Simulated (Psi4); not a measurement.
# M06-L/def2-TZVPD (sweep point 4) run of [BH4]− (SMILES [H][B-]([H])([H])[H])

What is the energy change on altering one bond length of [BH4]− at M06-L/def2-TZVPD (sweep point 4)? 

Program for the calculation: Psi4 1.11.

### Step 1. The structure to begin with

[BH4]−: 5 atoms, total charge -1, spin state singlet. SMILES: `[H][B-]([H])([H])[H]`. Geometry: relaxed at GFN2-xTB.

Bond lengths: B1–H2 1.229 Å, B1–H3 1.229 Å, B1–H4 1.229 Å, B1–H5 1.229 Å. Angles: H2–B1–H3 109.5°, H2–B1–H4 109.5°, H2–B1–H5 109.5°, H3–B1–H4 109.5°, H3–B1–H5 109.5°, H4–B1–H5 109.5°.

### Step 2. A single-point energy at M06-L/def2-TZVPD (sweep point 4)

File job.in:

```
memory 1600 mb

molecule mol {
  -1 1
  B      0.000000    -0.000190    -0.000050
  H      0.011880    -0.020580     1.229120
  H      1.154650     0.011840    -0.420810
  H     -0.587600     1.007810    -0.387560
  H     -0.578930    -0.998880    -0.420690
  units angstrom
  symmetry c1
}

set {
  puream               true
  scf_type             pk
  dft_radial_points    99
  dft_spherical_points 590
}

result, w = energy('m06-l/def2-TZVPD', return_wfn=True)
print_variables()
```

Run with:

```bash
$ psi4 -n 1 job.in job.out
```

job.out:

```text
[...]
  Running in c1 symmetry.
[...]
  Nuclear repulsion =   10.192673175633663
[...]
  Multiplicity = 1
[...]
  Nalpha       = 5
  Nbeta        = 5
[...]
    Number of basis functions: 73
[...]
   @RKS iter   1:   -26.95333503797008   -2.73461e-01   9.19939e-03 DIIS/ADIIS
[...]
   @RKS iter   7:   -27.26438372259494   -2.85067e-07   5.20758e-07 DIIS
[...]
    Orbital Energies [Eh]
    ---------------------
    Doubly Occupied:
       1A     -6.323309     2A     -0.220727     3A     -0.030298
       4A     -0.030245     5A     -0.030216
[...]
  @RKS Final Energy:   -27.26438372259494
   => Energetics <=
    Nuclear Repulsion Energy =             10.1926731756336633
    One-Electron Energy =                 -57.8683736237488660
    Two-Electron Energy =                  26.1467520081481481
    DFT Exchange-Correlation Energy =      -5.7354352826278836
    Empirical Dispersion Energy =           0.0000000000000000
    VV10 Nonlocal Energy =                  0.0000000000000000
    Total Energy =                        -27.2643837225949355
[...]
 Multipole Moments:
 ------------------------------------------------------------------------------------
     Multipole            Electronic (a.u.)      Nuclear  (a.u.)        Total (a.u.)
 ------------------------------------------------------------------------------------
 L = 1.  Multiply by 2.5417464519 to convert [e a0] to [Debye]
 Dipole X            :          0.0000399           -0.0000000            0.0000399
 Dipole Y            :         -0.0015339            0.0007126           -0.0008213
 Dipole Z            :         -0.0006410            0.0001950           -0.0004459
 Magnitude           :                                                    0.0009354
[...]
```

Run time: 12 s. Hardware: 1 thread of Intel Xeon Platinum 8488C (Sapphire Rapids), shared host; peak memory 1 GiB.

### Step 3. The distorted shape at the same level

File job.in:

```
memory 1600 mb

molecule {
  -1 1
  B      0.463146     0.798765     0.336463
  H      0.475026     0.778375     1.565633
  H      1.617796     0.810795    -0.084297
  H     -0.124454     1.806765    -0.051047
  H     -0.578930    -0.998880    -0.420690
  symmetry c1
}

set basis def2-TZVPD
set puream true
set scf_type pk
set dft_radial_points 99
set dft_spherical_points 590

e_tot, wfn = energy('m06-l', return_wfn=True)
```

Run with:

```bash
$ psi4 -i job.in -o job.out -n 1
```

job.out:

```text
[...]
  Running in c1 symmetry.
[...]
  Nuclear repulsion =    8.998392953855452
[...]
  Multiplicity = 1
[...]
  Nalpha       = 5
  Nbeta        = 5
[...]
    Number of basis functions: 73
[...]
   @RKS iter   1:   -26.79865919630211   -2.34380e-01   9.61736e-03 ADIIS/DIIS
[...]
   @RKS iter   9:   -27.18623979367448   -1.61145e-08   2.28955e-07 DIIS
[...]
    Orbital Energies [Eh]
    ---------------------
    Doubly Occupied:
       1A     -6.427811     2A     -0.248621     3A     -0.077782
       4A     -0.077746     5A      0.006350
[...]
  @RKS Final Energy:   -27.18623979367448
   => Energetics <=
    Nuclear Repulsion Energy =              8.9983929538554523
    One-Electron Energy =                 -55.0232361814985040
    Two-Electron Energy =                  24.4347254814637509
    DFT Exchange-Correlation Energy =      -5.5961220474951805
    Empirical Dispersion Energy =           0.0000000000000000
    VV10 Nonlocal Energy =                  0.0000000000000000
    Total Energy =                        -27.1862397936744813
[...]
 Multipole Moments:
 ------------------------------------------------------------------------------------
     Multipole            Electronic (a.u.)      Nuclear  (a.u.)        Total (a.u.)
 ------------------------------------------------------------------------------------
 L = 1.  Multiply by 2.5417464519 to convert [e a0] to [Debye]
 Dipole X            :          1.1183893           -0.3474073            0.7709820
 Dipole Y            :          1.9280090           -0.5985861            1.3294229
 Dipole Z            :          0.8121025           -0.2522244            0.5598781
 Magnitude           :                                                    1.6356167
[...]
```

It took 15 s on 1 thread of Intel Xeon Platinum 8488C (Sapphire Rapids), shared host; peak memory 1 GiB.

### Step 4. Summary of results

Level: M06-L/def2-TZVPD (sweep point 4).

| quantity | value |
| --- | --- |
| first shape: total energy | -27.26438 Eh |
| first shape: HOMO energy | -0.82 eV |
| first shape: LUMO energy | 4.12 eV |
| first shape: HOMO–LUMO gap (to an unbound level, set by the basis) | 4.94 eV |
| distorted shape: total energy | -27.18624 Eh |
| distorted shape: HOMO energy | 0.17 eV |
| distorted shape: LUMO energy | 3.92 eV |
| distorted shape: HOMO–LUMO gap (to an unbound level, set by the basis) | 3.75 eV |
| energy change with the B1–H5 bond stretched from 1.229 to 2.211 Å | 2.126 eV |

What this shows: With the B1–H5 bond stretched from 1.229 to 2.211 Å the energy rises by 2.13 eV (205 kJ/mol). The first shape isn't relaxed at this level, so the change isn't measured from a minimum. The HOMO (distorted shape) lies at positive energy, 0.17 eV, as semi-local functionals often give for anions; only total energies tell whether the electron is bound.
